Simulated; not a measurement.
Strength of the C–C bond: C3H8S → C2H5S + CH3

Species: C3H8S (ethyl methyl sulfide) `CCSC`, singlet; C2H5S `[CH2]SC`, doublet; CH3 `[CH3]`, doublet. 

Shapes, held fixed at every level: PBE0-D4/def2-TZVP. Flexible molecules stand in one conformer, not always the lowest. Programs: an electronic-structure code. The zero-point and thermal change to 298 K, harmonic and unscaled (PBE0-D4/def2-TZVP), is -26.6 kJ/mol.

Estimate ΔH(298 K) of this reaction.

The highest level, CCSD(T)/CBS estimate, gives ΔH(298 K) = +346.0 kJ/mol; the levels span +240.5 to +397.1. The column of differences is taken from that level and isn't an error. Hartree–Fock misses the correlation of the pair that is broken and comes out low. No measured value is set beside it here. Open shells run unrestricted unless RO is named. The CBS estimate extrapolates MP2 from def2-TZVPP and def2-QZVPP and adds CCSD(T) − MP2 in the triple-zeta set, cores frozen.

| level | kind | ΔH(298 K) (kJ/mol) | less CCSD(T)/CBS estimate |
| --- | --- | --- | --- |
| HF/def2-SVP | Hartree–Fock | +240.5 | -105.5 |
| SPW92/def2-TZVPP | LDA | +397.1 | +51.1 |
| BHLYP-D4/def2-TZVPP | global hybrid | +316.2 | -29.8 |
| r2SCAN0-D4/def2-TZVPP | global hybrid | +308.8 | -37.2 |
| wB97X-V/def2-TZVPP | range-separated hybrid | +345.1 | -0.9 |
| MP2/def2-TZVPP | perturbation theory | +359.8 | +13.8 |
| CCSD/def2-TZVPP | coupled cluster or CI | +328.5 | -17.5 |
| CCSD(T)/CBS estimate | coupled cluster or CI | +346.0 | 0.0 |

Run times: 21 of the runs behind this (inputs of 4 to 12 atoms) took 0.25 s to 2.1 min of wall time each (median 3 s), on 2 to 4 threads of Intel Xeon Platinum 8175M (where recorded). Among them: BHLYP-D4/def2-TZVPP single point (3 runs), 0.35 to 3.4 s each; PBE0-D4/def2-TZVP vibrational analysis (3 runs), 3.1 s to 2.1 min each. This isn't a like-for-like benchmark. Some hosts were shared with other jobs. The program was a development build.
